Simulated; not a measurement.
Geometry (Å), basis def2-TZVPD:
```xyz
6

C     -0.08701    -1.63728     0.02176
C      0.65263    -0.51622     0.00123
C      0.01484     0.73074    -0.00951
H     -1.18731    -1.67235     0.03133
H      0.38144    -2.62490     0.03057
N     -0.38241     1.83339    -0.02039
```

Output of a run of the program:

```
Functional definition: r2SCAN
integrals: 0.05 GiB planned
803 factors; their error is unknown
mean field: 0.58 GiB planned
mean field evaluation 1: about -4627.2512 eV, gradient 4.0e1 eV
mean field evaluation 2: about -4623.1746 eV, gradient 5.7e1 eV
mean field evaluation 4: about -4630.9720 eV, gradient 7.0e0 eV
mean field evaluation 8: about -4631.0899 eV, gradient 5.7e-2 eV
mean field evaluation 16: about -4631.0767 eV, gradient 3.7e-5 eV
mean field -4631.07667230 eV, -170.1889286505 hartree, gradient 4.0e-5 eV, S^2 0.000000; 0 other end points of the search recorded, 0 dependent functions left out
the calculation of the forces begins
reference -4631.07668594 eV, -170.1889291519 hartree; 14, 14 occupied and 152, 152 virtual orbitals, 803 factors
Total energy: -4631.07668594 eV, -170.1889291519 hartree
Atom 0 at    -0.087011    -1.637277     0.021764 Å, force    -0.013045    -0.084444     0.001193 eV/Å
Atom 1 at     0.652630    -0.516216     0.001225 Å, force     0.014150     0.262314    -0.003489 eV/Å
Atom 2 at     0.014842     0.730742    -0.009515 Å, force     0.223423    -0.699924     0.007144 eV/Å
Atom 3 at    -1.187308    -1.672355     0.031335 Å, force    -0.093939     0.017043     0.000560 eV/Å
Atom 4 at     0.381440    -2.624898     0.030574 Å, force     0.037117    -0.033092     0.000118 eV/Å
Atom 5 at    -0.382414     1.833394    -0.020394 Å, force    -0.167706     0.538102    -0.005526 eV/Å
Dipole moment:    -0.279455    -0.449443     0.008093 e Å
```

Question: Write an input that produces this run.

Answer: One answer among several that fit: 
Input:
```yaml
crystal:
  periodic: [false, false, false]
  atoms:
    - {symbol: C, position_ang: [-0.08701136, -1.63727742, 0.02176407]}
    - {symbol: C, position_ang: [0.65262971, -0.51621581, 0.00122514]}
    - {symbol: C, position_ang: [0.01484235, 0.73074242, -0.00951478]}
    - {symbol: H, position_ang: [-1.18730815, -1.67235484, 0.03133492]}
    - {symbol: H, position_ang: [0.38144000, -2.62489794, 0.03057446]}
    - {symbol: N, position_ang: [-0.38241372, 1.83339395, -0.02039371]}
basis:
  gaussian:
    orbitals: def2-TZVPD
hamiltonian:
  xc: {name: r2SCAN}
total_charge: -1
output: {forces: true}
```
